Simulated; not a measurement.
# r2SCAN/def2-TZVP run of CH2BN (SMILES BC#N)

Aim: the vertical ionisation energy of CH2BN at r2SCAN/def2-TZVP, from 2 runs. 

The results are computed with an electronic-structure code.

65 further runs of the same task are left out: 65 set aside as unsound or not needed. Runs told in other sessions of the task aren't counted.

### Step 1. The molecule

CH2BN has 5 atoms, charge 0, and is taken as a singlet. As SMILES, `BC#N`. The coordinates come from a PBE0-D4/def2-TZVP relaxation.

Bond lengths: B1–C2 1.522 Å, C2–N3 1.154 Å, B1–H4 1.189 Å, B1–H5 1.189 Å. Angles: B1–C2–N3 180.0°, C2–B1–H4 118.9°, C2–B1–H5 118.9°, H4–B1–H5 122.2°.

### Step 2. The energy at r2SCAN/def2-TZVP

File in.yaml:

```yaml
crystal:
  periodic: [false, false, false]
  atoms:
    - {symbol: B, position_ang: [-0.219200, 0.441300, -0.341900]}
    - {symbol: C, position_ang: [0.352700, -0.696700, 0.490700]}
    - {symbol: "N", position_ang: [0.786500, -1.559600, 1.122200]}
    - {symbol: H, position_ang: [-0.744300, 0.187400, -1.377600]}
    - {symbol: H, position_ang: [-0.125900, 1.554000, 0.065300]}
basis:
  gaussian:
    orbitals: def2-TZVP
output: {orbitals: {seedname: orbitals}}
accuracy: high
hamiltonian:
  xc: {name: r2SCAN}
```

Started as:

```
dft run in.yaml --threads 1 --pin off --max-ram 3480MiB --events-out events.jsonl --progress --plain --runs-dir runs
```

What it wrote:

```text
Warning: RAYON_NUM_THREADS=1 ignored (pool sized by the plan → 1); use --threads N
Functional definition: r2SCAN
  name "r2SCAN"
  parameter k0 = 0.174
  parameter k1 = 0.065
  parameter a1 = 4.9479
  exchange = r2scan_x(k0 = k0, k1 = k1, a1 = a1)
  correlation = r2scan_c
1710 factors; integrals over basis functions are off by at most 3.6e-9 eV
mean field evaluation 1: about -3230.1557 eV, gradient 4.0e1 eV
mean field evaluation 2: about -3222.8740 eV, gradient 6.5e1 eV
mean field evaluation 4: about -3233.6280 eV, gradient 5.0e0 eV
mean field evaluation 8: about -3233.7053 eV, gradient 3.0e-1 eV
mean field evaluation 16: about -3233.7055 eV, gradient 1.2e-6 eV
mean field -3233.70553846 eV, -118.8364866539 hartree, gradient 3.8e-8 eV, S^2 0.000000; 0 other end points of the search recorded, 0 dependent functions left out
reference -3233.70553924 eV, -118.8364866827 hartree; 10, 10 occupied and 95, 95 virtual orbitals, 1710 factors
Total energy: -3233.70553924 eV, -118.8364866827 hartree
```

Wall time 7.5 s (1 thread of Arm Neoverse V2, shared host); peak memory 0.25 GiB.

### Step 3. The doublet cation at the same level

File input.yaml:

```yaml
crystal:
  periodic: [false, false, false]
  atoms:
    - {symbol: B, position_ang: [-0.219200, 0.441300, -0.341900]}
    - {symbol: C, position_ang: [0.352700, -0.696700, 0.490700]}
    - {symbol: N, position_ang: [0.786500, -1.559600, 1.122200]}
    - {symbol: H, position_ang: [-0.744300, 0.187400, -1.377600]}
    - {symbol: H, position_ang: [-0.125900, 1.554000, 0.065300]}
basis:
  gaussian:
    orbitals: def2-TZVP
output: {orbitals: {seedname: orbitals}}
hamiltonian:
  xc: {name: r2SCAN}
accuracy: high
magnetization:
  spin_polarized: true
  initial_magnetization: 1
total_charge: 1
```

Started as:

```
dft run input.yaml --threads 1 --pin off --max-ram 3480MiB --events-out events.jsonl --progress --plain --runs-dir runs
```

What it wrote:

```text
Warning: RAYON_NUM_THREADS=1 ignored (pool sized by the plan → 1); use --threads N
Functional definition: r2SCAN
  name "r2SCAN"
  parameter k0 = 0.174
  parameter k1 = 0.065
  parameter a1 = 4.9479
  exchange = r2scan_x(k0 = k0, k1 = k1, a1 = a1)
  correlation = r2scan_c
1710 factors; integrals over basis functions are off by at most 3.6e-9 eV
mean field evaluation 1: about -3210.3447 eV, gradient 4.7e1 eV
mean field evaluation 2: about -3100.3245 eV, gradient 1.2e2 eV
mean field evaluation 4: about -3220.1457 eV, gradient 1.8e1 eV
mean field evaluation 8: about -3221.5525 eV, gradient 1.8e-1 eV
mean field evaluation 16: about -3221.5575 eV, gradient 6.1e-4 eV
mean field evaluation 32: about -3219.1117 eV, gradient 1.7e1 eV
mean field -3221.55747773 eV, -118.3900536566 hartree, gradient 3.7e-8 eV, S^2 0.759664; 6 other end points of the search recorded, 0 dependent functions left out
reference -3221.55748014 eV, -118.3900537449 hartree; 10, 9 occupied and 95, 96 virtual orbitals, 1710 factors
Total energy: -3221.55748014 eV, -118.3900537449 hartree
```

Run time: 21 s. Hardware: 1 thread of Arm Neoverse V2, shared host; peak memory 0.35 GiB.

### Step 4. Outcome

Level: r2SCAN/def2-TZVP.

```
                                          quantity          value
                       singlet CH2BN: total energy  -118.83649 Eh
                        singlet CH2BN: HOMO energy       -8.67 eV
                        singlet CH2BN: LUMO energy       -4.05 eV
                      singlet CH2BN: HOMO–LUMO gap        4.62 eV
                      doublet cation: total energy  -118.39005 Eh
doublet cation: HOMO energy (highest over α and β)      -17.11 eV
 doublet cation: LUMO energy (lowest over α and β)      -15.59 eV
                              doublet cation: ⟨S²⟩          0.760
vertical ionisation energy (to the doublet cation)      12.148 eV
```

In words: The vertical ionisation energy comes to 12.15 eV (280 kcal/mol). −ε(HOMO) before ionisation, 8.67 eV, is 3.48 eV below this ionisation energy.
